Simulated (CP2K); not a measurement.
**PM3 run of C4H5F (SMILES C=CC(=C)F)**

What is the energy change on altering one bond length of C4H5F at PM3? 

The calculation is run with CP2K 2026.2.

4 further runs of the same task are left out: 4 set aside as unsound or not needed.

## (1) The structure to begin with

The species is C4H5F (10 atoms), meant as a singlet with charge 0. SMILES: `C=CC(=C)F`. The shape is that of a GFN2-xTB optimisation. This is one conformer, not always the lowest.

Bond lengths: C1–C2 1.328 Å, C2–C3 1.450 Å, C3–C4 1.328 Å, C3–F5 1.355 Å, C1–H6 1.076 Å, C1–H7 1.077 Å, C2–H8 1.080 Å, C4–H9 1.075 Å, C4–H10 1.073 Å. Some angles: C1–C2–C3 123.9°, C2–C3–C4 126.4°, C2–C3–F5 114.9°, C4–C3–F5 118.7°, C1–C2–H8 121.4°, C3–C2–H8 114.6°, C2–C1–H6 121.7°, C2–C1–H7 121.4°, C3–C4–H9 121.4°, C3–C4–H10 120.8°.

## (2) A single-point energy at PM3

molecule.xyz reads:

```xyz
10

C     -1.457570    -0.652230    -0.903630
C     -0.656160    -0.355890     0.113150
C      0.616200     0.324900    -0.030860
C      1.454940     0.642800     0.948790
F      0.947180     0.652580    -1.303000
H     -2.395540    -1.157450    -0.755920
H     -1.197290    -0.394500    -1.916900
H     -0.917040    -0.612500     1.129760
H      2.381090     1.150660     0.749590
H      1.224200     0.401630     1.969020
```

qs.inp reads:

```
&GLOBAL
   PROJECT_NAME qs
   RUN_TYPE ENERGY
   PRINT_LEVEL MEDIUM
&END GLOBAL

&FORCE_EVAL
   METHOD QUICKSTEP
   &DFT
      # Quickstep
      &QS
         METHOD PM3
         EPS_DEFAULT 1.0E-10
         &SE
            &COULOMB
               CUTOFF [angstrom] 50
               RC_RANGE [angstrom] 0
            &END COULOMB
            &EXCHANGE
               CUTOFF [angstrom] 50
               RC_RANGE [angstrom] 0
            &END EXCHANGE
         &END SE
      &END QS
      # no periodic images
      &POISSON
         PERIODIC NONE
         POISSON_SOLVER ANALYTIC
      &END POISSON
      &SCF
         SCF_GUESS ATOMIC
         EPS_SCF 1.0E-06
         MAX_SCF 150
         &DIAGONALIZATION
            ALGORITHM STANDARD
         &END DIAGONALIZATION
         &MIXING
            METHOD DIRECT_P_MIXING
            ALPHA 0.4
         &END MIXING
      &END SCF
      # extra output
      &PRINT
         &MOMENTS
            PERIODIC F
            REFERENCE COM
            MAX_MOMENT 1
         &END MOMENTS
         &MO ON
            ENERGIES T
            OCCUPATION_NUMBERS T
            NDIGITS 6
            &EACH
               QS_SCF 0
            &END EACH
            ADD_LAST NUMERIC
         &END MO
         &HIRSHFELD OFF
         &END HIRSHFELD
      &END PRINT
   &END DFT
   &SUBSYS
      # vacuum box
      &CELL
         ABC 20.8 18.3 19.9
         PERIODIC NONE
      &END CELL
      &TOPOLOGY
         COORD_FILE_NAME molecule.xyz
         COORD_FILE_FORMAT XYZ
         &CENTER_COORDINATES
         &END CENTER_COORDINATES
      &END TOPOLOGY
   &END SUBSYS
&END FORCE_EVAL
```

On the command line:

```console
$ OMP_NUM_THREADS=1 cp2k.psmp -i qs.inp > qs.out 2>&1
```

Log (excerpt; [...] marks lines left out):

```text
CP2K| version string:                                       CP2K version 2026.2
[...]
 GLOBAL| Method name                                                        CP2K
[...]
 GLOBAL| Run type                                                         ENERGY
[...]
                             - Atoms:                                         10
[...]
                             - Spherical basis functions:                     25
[...]
 Number of electrons:                                                         28
[...]
     1 P_Mix/Diag. 0.40E+00    0.0     0.73975698       -29.2803912797 -2.93E+01
[...]
    16 DIIS/Diag.  0.25E-06    0.0     0.00000034       -36.3839066889 -6.48E-12
  *** SCF run converged in    16 steps ***
  Core-core repulsion energy [eV]:                           1958.99976222736723
  Core Hamiltonian energy [eV]:                             -1589.73825489720548
  Two-electron integral energy [eV]:                        -2718.63591688776069
  Electronic energy [eV]:                                   -2949.05621334108582
  Total energy [eV]:                                         -990.05645111371871
  Atomic reference energy [eV]:                               989.56133650989602
  Heat of formation [kcal/mol]:                               -11.41761490833842
[...]
 SE_DIPOLE| Moment [Debye]          0.67684381       0.48610134      -1.13090890
 SE_DIPOLE| Derivative [a.u.]       0.00000000       0.00000000       0.00000000
 ENERGY| Total FORCE_EVAL ( QS ) energy [hartree]            -36.383906688934346
[...]
```

It took 1.1 s on 1 thread of Intel Xeon Platinum 8375C at 2.90GHz (Ice Lake), shared host; peak memory 0.19 GiB.

## (3) The distorted shape, same level

molecule.xyz reads:

```xyz
10

C     -1.490670    -0.685000    -0.776407
C     -0.689260    -0.388660     0.240373
C      0.583100     0.292130     0.096363
C      1.421840     0.610030     1.076013
F      0.947180     0.652580    -1.303000
H     -2.428640    -1.190220    -0.628697
H     -1.230390    -0.427270    -1.789677
H     -0.950140    -0.645270     1.256983
H      2.347990     1.117890     0.876813
H      1.191100     0.368860     2.096243
```

calc.inp reads:

```
&GLOBAL
   PROJECT calc
   RUN_TYPE ENERGY
   PRINT_LEVEL MEDIUM
&END

&FORCE_EVAL
   METHOD QS
   &DFT
      &QS
         METHOD PM3
         EPS_DEFAULT 1.0E-10
         &SE
            &COULOMB
               CUTOFF [angstrom] 50
               RC_RANGE [angstrom] 0
            &END
            &EXCHANGE
               CUTOFF [angstrom] 50
               RC_RANGE [angstrom] 0
            &END
         &END
      &END
      &POISSON
         PERIODIC NONE
         POISSON_SOLVER ANALYTIC
      &END
      &SCF
         SCF_GUESS ATOMIC
         EPS_SCF 1.0E-06
         MAX_SCF 150
         &DIAGONALIZATION
            ALGORITHM STANDARD
         &END
         &MIXING
            METHOD DIRECT_P_MIXING
            ALPHA 0.4
         &END
      &END
      &PRINT
         &MOMENTS
            PERIODIC F
            REFERENCE COM
            MAX_MOMENT 1
         &END
         &MO ON
            ENERGIES T
            OCCUPATION_NUMBERS T
            NDIGITS 6
            &EACH
               QS_SCF 0
            &END
            ADD_LAST NUMERIC
         &END
         &HIRSHFELD OFF
         &END
      &END
   &END
   &SUBSYS
      &CELL
         ABC 20.8 18.3 19.9
         PERIODIC NONE
      &END
      &TOPOLOGY
         COORD_FILE_NAME molecule.xyz
         COORD_FILE_FORMAT XYZ
         &CENTER_COORDINATES
         &END
      &END
   &END
&END
```

On the command line:

```console
$ OMP_NUM_THREADS=1 cp2k.psmp calc.inp > calc.out
```

Log (excerpt; [...] marks lines left out):

```text
CP2K| version string:                                       CP2K version 2026.2
[...]
 GLOBAL| Method name                                                        CP2K
[...]
 GLOBAL| Run type                                                         ENERGY
[...]
                             - Atoms:                                         10
[...]
                             - Spherical basis functions:                     25
[...]
 Number of electrons:                                                         28
[...]
     1 P_Mix/Diag. 0.40E+00    0.0     0.73817073       -29.3847884210 -2.94E+01
[...]
    16 DIIS/Diag.  0.15E-06    0.0     0.00000023       -36.3674541975 -1.29E-11
  *** SCF run converged in    16 steps ***
  Core-core repulsion energy [eV]:                           1928.73222731821261
  Core Hamiltonian energy [eV]:                             -1590.12315040658905
  Two-electron integral energy [eV]:                        -2656.43566593025662
  Electronic energy [eV]:                                   -2918.34098337171736
  Total energy [eV]:                                         -989.60875605350452
  Atomic reference energy [eV]:                               989.56133650989602
  Heat of formation [kcal/mol]:                                -1.09352074018928
[...]
 SE_DIPOLE| Moment [Debye]          0.73728480       0.56995239      -1.55938839
 SE_DIPOLE| Derivative [a.u.]       0.00000000       0.00000000       0.00000000
 ENERGY| Total FORCE_EVAL ( QS ) energy [hartree]            -36.367454197485394
[...]
```

Wall time 1.1 s (1 thread of Intel Xeon Platinum 8375C at 2.90GHz (Ice Lake), shared host); peak memory 0.19 GiB.

## (4) Results

At PM3:

| quantity | value |
| --- | --- |
| first shape: total energy | -36.38391 Eh |
| first shape: dipole moment | 1.40 D |
| first shape: HOMO energy | -9.76 eV |
| first shape: heat of formation | -11.4 kcal/mol |
| distorted shape: total energy | -36.36745 Eh |
| distorted shape: dipole moment | 1.82 D |
| distorted shape: HOMO energy | -9.86 eV |
| distorted shape: heat of formation | -1.1 kcal/mol |
| energy change with the C3–F5 bond stretched from 1.355 to 1.490 Å | 0.448 eV |

What this shows: With the C3–F5 bond stretched from 1.355 to 1.490 Å the energy rises by 0.45 eV (10.3 kcal/mol). The first shape isn't relaxed at this level, so the change isn't measured from a minimum.
